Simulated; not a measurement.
The cluster C₄H⁺ (the lowest singlet isomer of a short search), 5 atoms. Hardware: 4 threads of Arm Neoverse V1 on a shared host.

Correlated methods freeze 4 core orbitals.

Q: How many basis functions does each of these runs have, and roughly what does it cost? PBE0-D4/def2-TZVP, charge 1 quintet, energy, from earlier orbitals; PBE0-D4/def2-TZVP, charge 1 triplet, energy, from earlier orbitals; PBE0-D4/def2-TZVP, charge 1 triplet, relaxation, 6 steps; B97M-V/def2-TZVP, charge 1 singlet, energy, from earlier orbitals; RPA@PBE/def2-TZVP, charge 1 triplet, energy, from earlier orbitals; PBE0-D4/def2-TZVP, charge 1 singlet, energy, from earlier orbitals; PBE0-D4/def2-TZVP, charge 1 singlet, relaxation, 6 steps; MP2/def2-TZVP, charge 1 triplet, energy, from earlier orbitals; PBE-D4/def2-SVP, charge 1 singlet, energy, from earlier orbitals; BLYP-D4/def2-TZVP, charge 1 triplet, energy, from earlier orbitals; PBE-D4/def2-TZVP, charge 1 singlet, energy, from earlier orbitals; PBE0-D4/def2-SVP, charge 1 singlet, energy, from earlier orbitals.

A: Other jobs shared the machine, so times can vary by a factor of up to 3. A dash marks memory too small to be measured apart from the calling script's.

| run | functions | fitting or Cholesky vectors | wall time | peak host memory (GiB) |
| --- | --- | --- | --- | --- |
| PBE0-D4/def2-SVP, charge 1 singlet, energy, from earlier orbitals | 61 | 690 | 0.4 s | – |
| PBE-D4/def2-SVP, charge 1 singlet, energy, from earlier orbitals | 61 | 690 | 0.41 s | – |
| PBE-D4/def2-TZVP, charge 1 singlet, energy, from earlier orbitals | 130 | 764 | 0.7 s | – |
| MP2/def2-TZVP, charge 1 triplet, energy, from earlier orbitals | 130 | 847 | 0.8 s | – |
| PBE0-D4/def2-TZVP, charge 1 singlet, energy, from earlier orbitals | 130 | 764 | 1 s | – |
| BLYP-D4/def2-TZVP, charge 1 triplet, energy, from earlier orbitals | 130 | 764 | 1.2 s | – |
| PBE0-D4/def2-TZVP, charge 1 quintet, energy, from earlier orbitals | 130 | 764 | 1.3 s | – |
| PBE0-D4/def2-TZVP, charge 1 triplet, energy, from earlier orbitals | 130 | 764 | 1.5 s | – |
| RPA@PBE/def2-TZVP, charge 1 triplet, energy, from earlier orbitals | 130 | 847 | 1.6 s | – |
| B97M-V/def2-TZVP, charge 1 singlet, energy, from earlier orbitals | 130 | 764 | 2.2 s | – |
| PBE0-D4/def2-TZVP, charge 1 singlet, relaxation, 6 steps | 130 | 764 | 4.5 s | – |
| PBE0-D4/def2-TZVP, charge 1 triplet, relaxation, 6 steps | 130 | 764 | 7.5 s | – |
